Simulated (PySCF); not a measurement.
Species: butadiene monoxide, C4H6O.
InChI=1S/C4H6O/c1-2-4-3-5-4/h2,4H,1,3H2/t4-/m1/s1

Torsions of this conformer, `[CH2:1]=[CH:2][C@@H:3]1[CH2:4][O:5]1`: C1–C2–C3–C4 -145°.

The closed-shell ground state was solved at several levels (PySCF, density fitting, gas phase, non-relativistic). Geometry: PBE0-D3(BJ)/def2-SVP, one conformer, isolated molecule.

```csv
level,basis functions,total energy (Eh),HOMO (eV),LUMO (eV),gap (eV),dipole (D)
CAM-B3LYP/def2-SVPD,151,-230.9133,-8.83,0.89,9.72,1.92
B3LYP/pcJ-1,195,-231.2000,-7.18,-0.34,6.84,1.90
PBE0/pcSseg-1,115,-230.8918,-7.43,-0.12,7.31,1.89
```

Q: What might B3LYP/pcSseg-2 (264 basis functions) give for the same quantities?

A: Total energy -231.2863 Eh, HOMO -7.24 eV, LUMO -0.49 eV, gap 6.75 eV, dipole 1.81 D.

Q: Over all these levels, which gives the widest orbital gap and which the narrowest?

A: CAM-B3LYP/def2-SVPD (range-separated hybrid) has the widest, 9.72 eV, and B3LYP/pcSseg-2 (global hybrid, 20 % exact exchange) the narrowest, 6.75 eV. Functional and basis both differ between the two, so the spread mixes both effects.

Q: How far do the dipole and the HOMO energy spread over the levels?

A: The dipole runs from 1.81 to 1.92 D (mean 1.88 D) and the HOMO from -8.83 to -7.18 eV.

Wall time of the runs with 11 atoms in the input: PBE0/pcSseg-1 NMR shielding, 7.2 s; B3LYP/pcJ-1 indirect spin-spin coupling, 11 s; B3LYP/pcSseg-2 NMR shielding, 23 s; TDDFT CAM-B3LYP/def2-SVPD, 44 s. They ran on one thread (processor not recorded). This isn't a like-for-like benchmark.
